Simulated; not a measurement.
System: zinc-blende HgSe. Method: LC-ωPBE (PAW).

Run with plane-wave cutoff 460 eV, 8×8×8 k mesh, Fermi–Dirac smearing 0.01 eV, scalar-relativistic PAW data made under PBE.

Response to compression and expansion:

| V (Å³/atom) | P (GPa) | direct gap at Γ (eV) |
|---|---|---|
| 26.453 | 3.79 | 4.134 |
| 27.149 | 1.76 | 4.072 |
| 27.519 | 0.79 | 4.038 |
| 27.845 | 0.00 | 4.009 |
| 28.542 | -1.53 | 3.945 |
| 28.984 | -2.39 | 3.905 |

A straight line through the gaps at Γ against ln V gives a volume deformation potential dE_g(Γ)/d ln V of -2.5 eV: the gap at Γ widens under compression.

Real HgSe is a semimetal with inverted bands. The wide gap here is an overestimate by LC-ωPBE, whose full, unscreened long-range exchange opens gaps far too much in such solids. Spin–orbit coupling is not included; with these elements it can move the gap by several tenths of an eV or more.
